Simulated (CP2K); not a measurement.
# GFN1-xTB run of BHO2 (SMILES O=BO)

What is the energy change on altering one bond length of BHO2 at GFN1-xTB? 

The calculation is run with CP2K 2026.2.

2 further runs of the same task are left out: 2 set aside as unsound or not needed.

## Step 1: Starting point

BHO2: 4 atoms, total charge 0, spin state singlet. SMILES: `O=BO`. Geometry: relaxed at PBE0-D4/def2-TZVP.

Bond lengths: O1–B2 1.210 Å, B2–O3 1.322 Å, O3–H4 0.960 Å. Angles: O1–B2–O3 177.5°, B2–O3–H4 117.0°.

## Step 2: A single-point energy at GFN1-xTB

File molecule.inp:

```
&GLOBAL
 PROJECT_NAME molecule
 RUN_TYPE ENERGY
 PRINT_LEVEL MEDIUM
&END GLOBAL
&FORCE_EVAL
 METHOD QS
 &DFT
  CHARGE 0
  MULTIPLICITY 1
  &QS
   METHOD XTB
   EPS_DEFAULT 1.0E-10
   &XTB
    GFN_TYPE 1
    CHECK_ATOMIC_CHARGES F
   &END XTB
  &END QS
  # cluster boundary conditions
  &POISSON
   PERIODIC NONE
   POISSON_SOLVER ANALYTIC
  &END POISSON
  # self-consistent field
  &SCF
   SCF_GUESS ATOMIC
   EPS_SCF 1.0E-07
   MAX_SCF 80
   ADDED_MOS 8
   &DIAGONALIZATION
    ALGORITHM STANDARD
   &END DIAGONALIZATION
   &MIXING
    METHOD BROYDEN_MIXING
    ALPHA 0.2
    NBUFFER 8
   &END MIXING
   &SMEAR ON
    METHOD FERMI_DIRAC
    ELECTRONIC_TEMPERATURE [K] 300
   &END SMEAR
  &END SCF
  &PRINT
   &MOMENTS
    PERIODIC F
    REFERENCE COM
    MAX_MOMENT 1
   &END MOMENTS
   &MO ON
    ENERGIES T
    OCCUPATION_NUMBERS T
    NDIGITS 6
    &EACH
     QS_SCF 0
    &END EACH
    ADD_LAST NUMERIC
   &END MO
   &HIRSHFELD OFF
   &END HIRSHFELD
  &END PRINT
 &END DFT
 # structure
 &SUBSYS
  &CELL
   ABC [angstrom] 18.7 16.9 17.2
   PERIODIC NONE
  &END CELL
  &COORD
   O     -1.555100     0.523500     0.428500
   B     -0.423900     0.132000     0.248600
   O      0.816700    -0.302000     0.108600
   H      1.162300    -0.353500    -0.785700
  &END COORD
  &TOPOLOGY
   &CENTER_COORDINATES
   &END CENTER_COORDINATES
  &END TOPOLOGY
 &END SUBSYS
&END FORCE_EVAL
```

Launch:

```
$ OMP_NUM_THREADS=1 cp2k.psmp molecule.inp > molecule.out
```

The program printed:

```text
CP2K| version string:                                       CP2K version 2026.2
[...]
 GLOBAL| Method name                                                        CP2K
[...]
 GLOBAL| Run type                                                         ENERGY
[...]
 *** WARNING in qs_environment.F:2210 :: More added MOs requested than     ***
 *** available. The full set of unoccupied MOs will be used. Use           ***
 *** 'ADDED_MOS -1' to always use all available MOs and to get rid of this ***
[...]
                             - Atoms:                                          4
[...]
                             - Spherical basis functions:                     14
[...]
 Number of electrons:                                                         16
[...]
     1 NoMix/Diag. 0.20E+00    0.0     1.54823179       -11.1181456416 -1.11E+01
[...]
    37 Broy./Diag. 0.20E+00    0.0     0.00000007       -11.4412850785 -8.02E-09
  *** SCF run converged in    37 steps ***
[...]
  Fermi energy:                                                -0.20833687694281
[...]
 TB_DIPOLE| Moment [Debye]          2.54205385      -0.75069724      -1.99518904
 TB_DIPOLE| Derivative [a.u.]       0.00000000       0.00000000       0.00000000
[...]
 ENERGY| Total FORCE_EVAL ( QS ) energy [hartree]            -11.441285078469090
[...]
```

It took 0.34 s on 1 thread of Arm Neoverse V1, shared host.

## Step 3: The distorted shape at the same level

File run.inp:

```
&GLOBAL
  PROJECT_NAME run
  RUN_TYPE ENERGY
  PRINT_LEVEL MEDIUM
&END GLOBAL

&FORCE_EVAL
  METHOD QUICKSTEP
  &DFT
    CHARGE 0
    MULTIPLICITY 1
    &QS
      METHOD XTB
      EPS_DEFAULT 1.0E-10
      &XTB
        GFN_TYPE 1
        CHECK_ATOMIC_CHARGES F
      &END XTB
    &END QS
    &POISSON
      PERIODIC NONE
      POISSON_SOLVER ANALYTIC
    &END POISSON
    &SCF
      SCF_GUESS ATOMIC
      EPS_SCF 1.0E-07
      MAX_SCF 80
      ADDED_MOS 8
      &DIAGONALIZATION
        ALGORITHM STANDARD
      &END DIAGONALIZATION
      &MIXING
        METHOD BROYDEN_MIXING
        ALPHA 0.2
        NBUFFER 8
      &END MIXING
      &SMEAR ON
        METHOD FERMI_DIRAC
        ELECTRONIC_TEMPERATURE [K] 300
      &END SMEAR
    &END SCF
    &PRINT
      &MOMENTS
        PERIODIC F
        REFERENCE COM
        MAX_MOMENT 1
      &END MOMENTS
      &MO ON
        ENERGIES T
        OCCUPATION_NUMBERS T
        NDIGITS 6
        &EACH
          QS_SCF 0
        &END EACH
        ADD_LAST NUMERIC
      &END MO
      &HIRSHFELD OFF
      &END HIRSHFELD
    &END PRINT
  &END DFT
  &SUBSYS
    &CELL
      ABC [angstrom] 19 16.9 17.9
      PERIODIC NONE
    &END CELL
    &COORD
      O     -1.831563     0.564697     1.143896
      B     -0.700363     0.173197     0.963996
      O      0.540237    -0.260803     0.823996
      H      1.162300    -0.353500    -0.785700
    &END COORD
    &TOPOLOGY
      &CENTER_COORDINATES
      &END CENTER_COORDINATES
    &END TOPOLOGY
  &END SUBSYS
&END FORCE_EVAL
```

Launch:

```
$ OMP_NUM_THREADS=1 cp2k.psmp run.inp > run.out
```

The program printed:

```text
CP2K| version string:                                       CP2K version 2026.2
[...]
 GLOBAL| Method name                                                        CP2K
[...]
 GLOBAL| Run type                                                         ENERGY
[...]
 *** WARNING in qs_environment.F:2210 :: More added MOs requested than     ***
 *** available. The full set of unoccupied MOs will be used. Use           ***
 *** 'ADDED_MOS -1' to always use all available MOs and to get rid of this ***
[...]
                             - Atoms:                                          4
[...]
                             - Spherical basis functions:                     14
[...]
 Number of electrons:                                                         16
[...]
     1 NoMix/Diag. 0.20E+00    0.0     1.82987379       -10.8838262126 -1.09E+01
[...]
    33 Broy./Diag. 0.20E+00    0.0     0.00000005       -11.3019401911 -9.97E-11
  *** SCF run converged in    33 steps ***
[...]
  Fermi energy:                                                -0.44907814575863
[...]
 TB_DIPOLE| Moment [Debye]          3.10278884      -0.85180797      -3.22986633
 TB_DIPOLE| Derivative [a.u.]       0.00000000       0.00000000       0.00000000
[...]
 ENERGY| Total FORCE_EVAL ( QS ) energy [hartree]            -11.301940191135561
[...]
```

It took 0.34 s on 1 thread of Arm Neoverse V1, shared host.

## Step 4: Results

At GFN1-xTB:

| quantity | value |
| --- | --- |
| first shape: total energy | -11.44129 Eh |
| first shape: dipole moment (from atomic charges alone) | 3.32 D |
| first shape: HOMO energy | -14.30 eV |
| first shape: LUMO energy | -4.77 eV |
| first shape: HOMO–LUMO gap | 9.53 eV |
| first shape: dispersion energy | -1.42 kJ/mol |
| distorted shape: total energy | -11.30194 Eh |
| distorted shape: dipole moment (from atomic charges alone) | 4.56 D |
| distorted shape: HOMO energy | -13.84 eV |
| distorted shape: LUMO energy | -11.32 eV |
| distorted shape: HOMO–LUMO gap | 2.52 eV |
| distorted shape: dispersion energy | -1.71 kJ/mol |
| energy change with the O3–H4 bond stretched from 0.960 to 1.728 Å | 3.792 eV |

With the O3–H4 bond stretched from 0.960 to 1.728 Å the energy rises by 3.79 eV (366 kJ/mol). The first shape isn't relaxed at this level, so the change isn't measured from a minimum. The dipole (first shape) comes from point charges on the atoms alone, without atomic dipoles, so it is partial. The dipole (distorted shape) comes from point charges on the atoms alone, without atomic dipoles, so it is partial.
